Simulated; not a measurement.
Born–Oppenheimer molecular dynamics of C$_{2}$H$_{7}$B (10 atoms, charge 0, multiplicity 1). It starts from a relaxed structure.

Method: RKS PBE-D4/6-31G*.

```
ensemble        : NVT, Langevin thermostat
time step       : 1 fs
steps asked     : 250
set temperature : 700 K
friction        : 0.005 /fs
seed            : 109699
```

First frame:

```xyz
10
Properties=species:S:1:pos:R:3
B 0.000 -0.079 -0.075
H -0.005 -0.262 1.126
C 1.388 0.068 -0.792
H 1.827 -0.953 -0.836
H 1.346 0.445 -1.829
H 2.117 0.662 -0.212
C -1.385 -0.013 -0.811
H -2.093 -0.786 -0.459
H -1.857 0.950 -0.519
H -1.338 -0.033 -1.914
```

Question: What does the run give?

Answer: The run went to its last step.

```
steps done                                               : 250
time covered                                             : 250 fs
mean temperature over the second half                    : 661 K
spread of the potential energy over the second half      : 11.7 meV per atom
mean potential energy of the second half above the start : 51.1 meV per atom
```

A run of 0.25 ps of so small a system gives no equilibrium averages.

Question: What happens to the structure?

Answer: The same pairs are bonded in the first frame and the last. Pairs count as bonded within 1.25 times the sum of covalent radii (0.12 Å more for H–H). The details hang on the random start.

Question: How do temperature and energy run in time?

Answer: 
```json
{"time (fs)": "0", "T (K)": "630", "potential energy less start (eV)": "0.000"}
{"time (fs)": "20", "T (K)": "317", "potential energy less start (eV)": "0.345"}
{"time (fs)": "40", "T (K)": "367", "potential energy less start (eV)": "0.418"}
{"time (fs)": "60", "T (K)": "512", "potential energy less start (eV)": "0.232"}
{"time (fs)": "80", "T (K)": "400", "potential energy less start (eV)": "0.369"}
{"time (fs)": "100", "T (K)": "441", "potential energy less start (eV)": "0.345"}
{"time (fs)": "120", "T (K)": "501", "potential energy less start (eV)": "0.311"}
{"time (fs)": "140", "T (K)": "427", "potential energy less start (eV)": "0.549"}
{"time (fs)": "160", "T (K)": "668", "potential energy less start (eV)": "0.538"}
{"time (fs)": "180", "T (K)": "712", "potential energy less start (eV)": "0.447"}
{"time (fs)": "200", "T (K)": "705", "potential energy less start (eV)": "0.555"}
{"time (fs)": "220", "T (K)": "583", "potential energy less start (eV)": "0.835"}
{"time (fs)": "240", "T (K)": "813", "potential energy less start (eV)": "0.379"}
```

Time of the run: 5 min on 1 thread of Arm Neoverse V2, on a shared host, peak memory 0.11 GiB.
